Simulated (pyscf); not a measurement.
7 gas-phase steps of one pattern: hydrogen abstraction on the doublet surface, H–H broken and H–O formed. Single points on ωB97X-D3(BJ)/def2-SVP structures (PySCF, gas phase). Electronic energies in kJ/mol, from the separated reactants; ΔE‡ and ΔE at ωB97M-D3(BJ)/def2-TZVP. Rows were drawn at random from the steps of this pattern with a verified saddle, stable references and no exit in the data more than 5 kcal/mol lower.

```tsv
row	step	ΔE	ΔE‡
1	•O–Al(OH)–F + H₂ → HO–Al(OH)–F + H•	-79.1	?
2	•O–Sn(OH)(OH)–OH + H₂ -> HO–Sn(OH)(OH)–OH + H•	-67.0	10.2
3	•O–Ga(OH)–F + H₂ → HO–Ga(OH)–F + H•	-66.7	10.7
4	[O=Si–F]• + H₂ → HO–Si:–F [singlet] + H•	+4.8	68.2
5	H₂B–O• + H₂ → H₂B–OH + H•	+8.2	62.4
6	[O=Si–OH]• + H₂ -> HO–Si:–OH [singlet] + H•	+21.3	78.4
7	[O=PH–OH]• + H₂ → HO–PH–OH + H•	+96.5	127.8
```

**Question.** From a straight line through the complete rows, estimate the missing barrier and say how far the line can be trusted.

**Answer.** Over the 6 complete rows the means are -0.5 (ΔE) and 59.6 (ΔE‡); least squares gives b = 0.72 and a = 60.0 kJ/mol, with residuals of 2.9 kJ/mol (root mean square; largest 4.7, row 4). For row 1: 60.0 + 0.72 × (-79.1) = 3.0 kJ/mol, an extrapolation. The computed barrier is 8.9 kJ/mol, 5.9 over the line. The line follows the complete rows closely. Each barrier is that of the saddle found. Elements up to Kr have no core potential and no relativistic terms here. Elements past Kr carry the def2 core potentials, without spin-orbit coupling.
